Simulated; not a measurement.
Input:

Input:
```yaml
crystal:
  periodic: [false, false, false]
  atoms:
    - {symbol: C, position_ang: [1.14995060, -0.54805815, 0.07775131]}
    - {symbol: C, position_ang: [0.10013169, 0.48549506, 0.15382061]}
    - {symbol: O, position_ang: [-1.15118388, -0.08480778, -0.21949146]}
    - {symbol: H, position_ang: [-1.80250648, 0.62027496, -0.28928720]}
    - {symbol: H, position_ang: [0.05460212, 0.90627730, 1.17027120]}
    - {symbol: H, position_ang: [0.34691307, 1.32963965, -0.51637605]}
    - {symbol: H, position_ang: [2.11023961, -0.38271992, 0.54416248]}
    - {symbol: H, position_ang: [0.99972909, -1.41963110, -0.54227020]}
basis:
  gaussian:
    orbitals: cc-pVTZ
magnetization: {spin_polarized: true, initial_magnetization: 1}
correlation: {method: ccsd_t, electrons: outside_noble_gas}
```

### Question
Which total energy does the run end on?

### Answer
-154.12077 Eh (CCSD(T)/cc-pVTZ). The basis has 160 functions.

It need not be the lowest isomer of its formula.
